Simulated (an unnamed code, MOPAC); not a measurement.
Process, species as SMILES: [C-]#[N+]C + 4 [H][H] (H2) → 2 C (CH4) + N (NH3)

Wanted: energy of full hydrogenation (enthalpy at 298 K), in kcal/mol. Conventions: six Cartesian d functions in 6-31G* and its kin unless marked 5d; dispersion terms only where a functional's name holds one; non-relativistic; no spin-orbit coupling. Ab initio and DFT rows: single points at B3LYP-D3(BJ) geometries (unnamed code), with unscaled harmonic terms from B3LYP/6-31G* at its own minima. Semi-empirical rows: MOPAC heats of formation at their own minima for 298 K.

```json
[
 {"species": "[C-]#[N+]C", "coefficient": "-1", "E at HF/6-31G* (unnamed code), Eh": "-131.89391", "E at wB97X-V/def2-TZVPD (unnamed code), Eh": "-132.72575", "H(298 K) - E, kcal/mol": "31.52", "heat of formation at MNDO (MOPAC), kcal/mol": "60.31"},
 {"species": "[H][H] (H2)", "coefficient": "-4", "E at HF/6-31G* (unnamed code), Eh": "-1.12669", "E at wB97X-V/def2-TZVPD (unnamed code), Eh": "-1.17238", "H(298 K) - E, kcal/mol": "8.44", "heat of formation at MNDO (MOPAC), kcal/mol": "0.72"},
 {"species": "C (CH4)", "coefficient": "+2", "E at HF/6-31G* (unnamed code), Eh": "-40.19509", "E at wB97X-V/def2-TZVPD (unnamed code), Eh": "-40.51531", "H(298 K) - E, kcal/mol": "30.76", "heat of formation at MNDO (MOPAC), kcal/mol": "-11.96"},
 {"species": "N (NH3)", "coefficient": "+1", "E at HF/6-31G* (unnamed code), Eh": "-56.18402", "E at wB97X-V/def2-TZVPD (unnamed code), Eh": "-56.56167", "H(298 K) - E, kcal/mol": "24.05", "heat of formation at MNDO (MOPAC), kcal/mol": "-6.38"}
]
```

Measured values: Active Thermochemical Tables 1.112 (ions: stationary electron), as tabulated in the package chemicals; CRC Handbook, as tabulated in the package chemicals; they hold spin-orbit and core effects, anharmonicity. For [C-]#[N+]C (energy of full hydrogenation (enthalpy at 298 K)) the tabulated value and CCSD(T)/CBS(cc-pVTZ,cc-pVQZ) (unnamed code) part by 3.2 kcal/mol. The molecule has only one conformer, so the table's entry itself may be at fault, and errors of a few kcal/mol against it don't show how good a level is.  Value to compare with, the measured value: -85.6 kcal/mol. 1 Eh = 627.5095 kcal/mol.

Problem. Compute it at each level from the table, and compare with the measured value.

Solution. 
- HF/6-31G*: the sum of coefficient times E is -0.17353 Eh, or -108.89 kcal/mol; the thermal terms add 20.29. Result: -88.6 kcal/mol. Its error against the measured value is -3.0 kcal/mol.
- wB97X-V/def2-TZVPD: the sum of coefficient times E is -0.17702 Eh, or -111.08 kcal/mol; the thermal terms add 20.29. Result: -90.8 kcal/mol. Its error against the measured value is -5.2 kcal/mol.
- MNDO: the sum of coefficient times heat of formation is -93.49 kcal/mol; it needs no thermal term. Its error against the measured value is -7.9 kcal/mol.
